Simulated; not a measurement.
Saddle point of C$_{4}$H$_{10}$FO (charge -1), closed shell ([C₃H₇F ([CH3][CH]([CH3])[F]) + CH₃O ([CH3][O])]⁻ → [C₄H₁₀O ([CH3][O][CH]([CH3])[CH3]) + F]⁻; bonds formed: C2–O5; bonds broken: F1–C2), PBE0-D4/def2-TZVPD structure:

```
16
angstrom
F -1.0127 0.1041 2.5760
C -0.0413 0.0851 0.9656
C -0.8713 1.1333 0.2995
C -0.3401 -1.3542 0.7071
O 1.4703 0.1954 -0.3726
C 1.1939 0.1309 -1.6929
H 0.7849 0.3663 1.5861
H -0.3843 2.1076 0.3616
H -1.8426 1.1858 0.7943
H -1.0199 0.8953 -0.7576
H 0.2932 -1.9933 1.3229
H -1.3824 -1.5561 0.9648
H -0.1722 -1.6044 -0.3440
H 0.4300 -0.6426 -1.9716
H 0.8068 1.0805 -2.1396
H 2.0879 -0.1337 -2.2996
```

Energies are electronic, without zero-point energy. Barriers and step energies count from the start structure reached by relaxing down the imaginary mode; all methods use the PBE0-D4 structures, on which another method's saddle can fall below an end. Basis: def2-TZVPPD, with def2-QZVPPD for the basis limit; cores frozen in the correlated methods. B3LYP uses VWN-RPA correlation. Extrapolation: Hartree–Fock as exp(−7.88 √X), correlation as X^−2.97.

```tsv
method	barrier (kcal/mol)	step energy (kcal/mol)
SPW92	?	-13.17
PBE-D4	15.33	-11.89
BLYP-D4	12.88	-12.33
r2SCAN-D4	16.28	-11.52
B97M-V	17.71	-11.00
PBE0-D4	?	-12.45
B3LYP-D4	17.90	-12.69
r2SCAN0-D4	21.06	-12.26
BHLYP-D4	22.91	-13.26
CAM-B3LYP-D4	20.48	-13.92
wB97X-V	21.45	-14.14
wB97M-V	19.97	-13.64
B2PLYP	19.09	-13.06
PBE-QIDH	?	-13.74
RPA on PBE	17.71	-13.93
HF	29.88	-11.07
MP2	20.93	-15.57
CCSD	23.11	-14.04
CCSD(T)	20.06	-14.28
```

(1) Fill in the withheld barriers. (An estimate is asked for; the value comes from the calculation.)

T1 diagnostic: at most 0.019.

Answers

(1) The calculation gives: PBE-QIDH 22.70; SPW92 15.50; PBE0-D4 20.95 kcal/mol. Each is the energy of the saddle less that of the start structure, by the same method.

For comparison, the barrier by CCSD(T) at an estimated basis limit (MP2 extrapolated from triple and quadruple zeta, plus CCSD(T) − MP2 in triple zeta) is 20.02 kcal/mol.

Labels in which every atom is bracketed show which atoms are joined, not bond orders.

For scale, one of the runs: CCSD(T)/def2-TZVPPD, 398 basis functions, launched by `dft run in.yaml --threads 2 --pin off --events-out ev --progress --plain --max-ram 20480MiB --backend cuda --devices 0, --max-vram 18GiB`. The run took 18 s on 2 CPU threads and a share of one NVIDIA H100 (shared host), with 0.92 GiB of host memory at its peak.
